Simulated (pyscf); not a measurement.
`[O]=[SiH][OH]` + `[FH]` → `[O]=[SiH][F]` + `[OH2]`, a four-centre exchange (singlet surface; O–Si, F–H broken, F–Si, H–O formed). Single points on ωB97X-D3(BJ)/def2-SVP structures (PySCF, gas phase). MP2 and CC: frozen core, UHF for open shells. ΔMP2 is the change of the MP2 total energy from the triple- to the quadruple-zeta basis. Energies in kJ/mol from the separated reactants.

Small-basis levels: PySCF, no dispersion term, spherical d functions. AM1 to PM7: differences of heats of formation from MOPAC, which are fitted to 298 K values and so differ in kind from electronic energies by zero-point and thermal terms. Cost: rough CPU time at the saddle relative to B3LYP/6-31G*, from one job on a shared machine.

```tsv
level	barrier	reaction energy	cost
MP2/6-31G*	(withheld)	-34.6	0.08
SVWN5/6-31G*	-120.6	-33.6	0.7
B3LYP/LANL2DZ	-14.4	+4.2	0.7
B3LYP/6-311+G**	(withheld)	-9.5	1
AM1	77.1	-57.8	–
PM6	-1.2	-29.1	–
PM7	67.9	-43.8	–
CCSD(T)/def2-TZVPP + ΔMP2(QZVPP)	(withheld)	-14.9	–
```

Q: Some entries are withheld; supply them.

A: 
- MP2/6-31G*, barrier: -39.3
- B3LYP/6-311+G**, barrier: 13.0
- CCSD(T)/def2-TZVPP + ΔMP2(QZVPP), barrier: 1.4

Against the last row the barrier runs from -122.0 (SVWN5/6-31G*) to +75.7 kJ/mol (AM1); PM6 happens to lie closest here (2.6 kJ/mol apart). At MP2/6-31G*, SVWN5/6-31G*, B3LYP/LANL2DZ, PM6 this geometry lies under one side, so the entry may be no barrier of that level: it is a single point on another level's saddle. CCSD(T)/def2-TZVPP + ΔMP2(QZVPP) has limits of its own. On the reactant side the descent ends in an adduct with a F–Si contact, 24.1 kJ/mol under the separated species and 15.1 kJ/mol under the saddle at ωB97X-D3(BJ)/def2-TZVP. On the product side the descent ends in an adduct with a O–Si contact, 109.0 kJ/mol under the separated species and 113.1 kJ/mol under the saddle at ωB97X-D3(BJ)/def2-TZVP. What is counted as formed (F–Si) is already present as a longer contact in the reactant adduct; forming that adduct is a step of its own. What is counted as broken (O–Si) persists as a longer contact in the product adduct; parting that adduct is a step of its own. At ωB97X-D3(BJ)/def2-TZVP the barrier from the zero used here is -9.0 kJ/mol. O=SiH–OH lies 41.2 kJ/mol over its isomer HO–Si:–OH [singlet] (electronic energy, ωB97M-D3(BJ)/def2-TZVP). O=SiH–F lies 66.3 kJ/mol over its isomer HO–Si:–F [singlet] (electronic energy, ωB97M-D3(BJ)/def2-TZVP). This is the saddle that the search found; another between the same sides may lie lower. The CCSD(T) − MP2 part came from the unnamed code, without density fitting, on the same reference.
